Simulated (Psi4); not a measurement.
**C2H6S (ethanethiol): B3LYP/jun-cc-pVDZ (sweep point 2)**

What is the vertical ionisation energy of C2H6S (ethanethiol) at B3LYP/jun-cc-pVDZ (sweep point 2)? Input form: a Python script.

Program for the calculation: Psi4 1.11.

### 1 The molecule

C2H6S: 9 atoms, total charge 0, spin state singlet. As SMILES, `CCS`. The coordinates come from a PBE0-D4/def2-TZVP relaxation. This is one conformer, not always the lowest.

Bond lengths: C1–C2 1.514 Å, C2–S3 1.813 Å, C1–H4 1.091 Å, C1–H5 1.094 Å, C1–H6 1.093 Å, C2–H7 1.093 Å, C2–H8 1.092 Å, S3–H9 1.343 Å. Some angles: C1–C2–S3 114.1°, C1–C2–H7 110.8°, C1–C2–H8 111.5°, S3–C2–H7 104.0°, S3–C2–H8 109.1°, C2–C1–H4 111.0°, C2–C1–H5 110.6°, C2–C1–H6 111.0°, C2–S3–H9 96.8°, H7–C2–H8 106.9°.

### 2 The energy at B3LYP/jun-cc-pVDZ (sweep point 2)

Contents of job.py:

```python
import psi4

psi4.set_memory(1600000000)
psi4.set_num_threads(1)
psi4.set_output_file('output.dat', False)

mol = psi4.geometry("""
0 1
C     -0.681060     0.352580    -0.582130
C      0.639520    -0.221900    -0.114960
S      0.539160    -1.132170     1.449440
H     -1.434960    -0.430450    -0.679020
H     -0.564240     0.844440    -1.552390
H     -1.058220     1.094540     0.125580
H      1.015160    -0.960450    -0.827390
H      1.403980     0.552440    -0.028340
H      0.140660    -0.099050     2.209210
symmetry c1
""")

psi4.set_options(dict(basis='jun-cc-pVDZ', puream=True, scf_type='pk', dft_radial_points=99, dft_spherical_points=590))

energy_value, wavefunction = psi4.energy("b3lyp", molecule=mol, return_wfn=True)
print(f'b3lyp energy: {energy_value:.10f} Eh')
```

Started as:

```
python job.py
```

output.dat, cut to the lines that bear on the results:

```text
[...]
  Running in c1 symmetry.
[...]
  Nuclear repulsion =  107.631681041256968
[...]
  Multiplicity = 1
[...]
  Nalpha       = 17
  Nbeta        = 17
[...]
    Number of basis functions: 88
[...]
   @RKS iter   1:  -477.67167352867148   -5.53951e-02   9.23880e-03 DIIS/ADIIS
[...]
   @RKS iter   9:  -478.03907682562607   -5.53354e-09   1.90197e-07 DIIS
[...]
    Orbital Energies [Eh]
    ---------------------
    Doubly Occupied:
       1A    -88.876300     2A    -10.222123     3A    -10.190574
       4A     -7.939040     5A     -5.903278     6A     -5.899635
       7A     -5.892944     8A     -0.810009     9A     -0.709594
      10A     -0.611136    11A     -0.474147    12A     -0.439237
      13A     -0.414021    14A     -0.380820    15A     -0.360370
      16A     -0.326720    17A     -0.241082
[...]
  @RKS Final Energy:  -478.03907682562607
   => Energetics <=
    Nuclear Repulsion Energy =            107.6316810412569680
    One-Electron Energy =                -869.6205907947372680
    Two-Electron Energy =                 315.2496158422199528
    DFT Exchange-Correlation Energy =     -31.2997829143656396
    Empirical Dispersion Energy =           0.0000000000000000
    VV10 Nonlocal Energy =                  0.0000000000000000
    Total Energy =                       -478.0390768256260685
[...]
 Multipole Moments:
 ------------------------------------------------------------------------------------
     Multipole            Electronic (a.u.)      Nuclear  (a.u.)        Total (a.u.)
 ------------------------------------------------------------------------------------
 L = 1.  Multiply by 2.5417464519 to convert [e a0] to [Debye]
 Dipole X            :          1.8418990           -1.9318970           -0.0899980
 Dipole Y            :         -3.4002876            3.9724751            0.5721874
 Dipole Z            :          3.6745354           -4.0584054           -0.3838699
 Magnitude           :                                                    0.6948771
[...]
```

Standard output:

```text
b3lyp energy: -478.0390768256 Eh
```

Wall time 31 s (1 thread of Intel Xeon at 2.70GHz, shared host); peak memory 1.1 GiB.

### 3 The doublet cation at the same level

Contents of job.py:

```python
import psi4

psi4.set_memory(1600000000)
psi4.set_num_threads(1)
psi4.core.set_output_file('output.dat', False)

m = psi4.geometry("""
1 2
C     -0.681060     0.352580    -0.582130
C      0.639520    -0.221900    -0.114960
S      0.539160    -1.132170     1.449440
H     -1.434960    -0.430450    -0.679020
H     -0.564240     0.844440    -1.552390
H     -1.058220     1.094540     0.125580
H      1.015160    -0.960450    -0.827390
H      1.403980     0.552440    -0.028340
H      0.140660    -0.099050     2.209210
units angstrom
symmetry c1
""")

options = {'basis': 'jun-cc-pVDZ', 'reference': 'uks', 'puream': True, 'scf_type': 'pk', 'dft_radial_points': 99, 'dft_spherical_points': 590, 'maxiter': 100}
psi4.set_options(options)

result = psi4.energy('b3lyp')
print(f'b3lyp energy: {result:.10f} Eh')
```

Started as:

```
python job.py
```

output.dat, cut to the lines that bear on the results:

```text
[...]
  Running in c1 symmetry.
[...]
  Nuclear repulsion =  107.631681041256968
[...]
  Multiplicity = 2
[...]
  Nalpha       = 17
  Nbeta        = 16
[...]
    Number of basis functions: 88
[...]
   @UKS iter   1:  -477.36045366645584    2.55825e-01   8.90660e-03 ADIIS/DIIS
[...]
   @UKS iter  10:  -477.69875673148283   -3.00191e-08   4.97119e-07 DIIS
[...]
   @S^2 Observed:                7.534355424E-01
[...]
    Orbital Energies [Eh]
    ---------------------
    Alpha Occupied:
       1A    -89.223763     2A    -10.458968     3A    -10.391315
       4A     -8.282055     5A     -6.250072     6A     -6.241665
       7A     -6.237706     8A     -1.088162     9A     -0.961539
      10A     -0.840947    11A     -0.720355    12A     -0.670715
      13A     -0.661690    14A     -0.615914    15A     -0.574565
      16A     -0.570960    17A     -0.559160
    Alpha Virtual:
      18A     -0.230476    19A     -0.197188    20A     -0.142931
      21A     -0.123080    22A     -0.122102    23A     -0.107089
      24A     -0.080384    25A     -0.073751    26A     -0.070161
[...]
  @UKS Final Energy:  -477.69875673148283
   => Energetics <=
    Nuclear Repulsion Energy =            107.6316810412569680
    One-Electron Energy =                -860.4971228066057165
    Two-Electron Energy =                 306.2173826258243707
    DFT Exchange-Correlation Energy =     -31.0506975919583894
    Empirical Dispersion Energy =           0.0000000000000000
    VV10 Nonlocal Energy =                  0.0000000000000000
    Total Energy =                       -477.6987567314828311
[...]
 Multipole Moments:
 ------------------------------------------------------------------------------------
     Multipole            Electronic (a.u.)      Nuclear  (a.u.)        Total (a.u.)
 ------------------------------------------------------------------------------------
 L = 1.  Multiply by 2.5417464519 to convert [e a0] to [Debye]
 Dipole X            :          2.0910757           -1.9318970            0.1591787
 Dipole Y            :         -3.7122763            3.9724751            0.2601987
 Dipole Z            :          4.3630646           -4.0584054            0.3046593
 Magnitude           :                                                    0.4311131
[...]
```

On the terminal:

```text
b3lyp energy: -477.6987567315 Eh
```

It took 38 s on 1 thread of Intel Xeon at 2.70GHz, shared host; peak memory 1.1 GiB.

### 4 Summary of results

At B3LYP/jun-cc-pVDZ (sweep point 2):

| quantity | value |
| --- | --- |
| singlet C2H6S: total energy | -478.03908 Eh |
| singlet C2H6S: dipole moment | 1.77 D |
| singlet C2H6S: HOMO energy | -6.56 eV |
| singlet C2H6S: LUMO energy | 0.04 eV |
| singlet C2H6S: HOMO–LUMO gap | 6.60 eV |
| doublet cation: total energy | -477.69876 Eh |
| doublet cation: HOMO energy (highest over α and β) | -15.22 eV |
| doublet cation: LUMO energy (lowest over α and β) | -11.95 eV |
| doublet cation: ⟨S²⟩ | 0.753 |
| vertical ionisation energy (to the doublet cation) | 9.261 eV |

What this shows: Removing an electron at fixed nuclei costs 9.26 eV (214 kcal/mol). −ε(HOMO) before ionisation, 6.56 eV, is 2.70 eV below this ionisation energy.
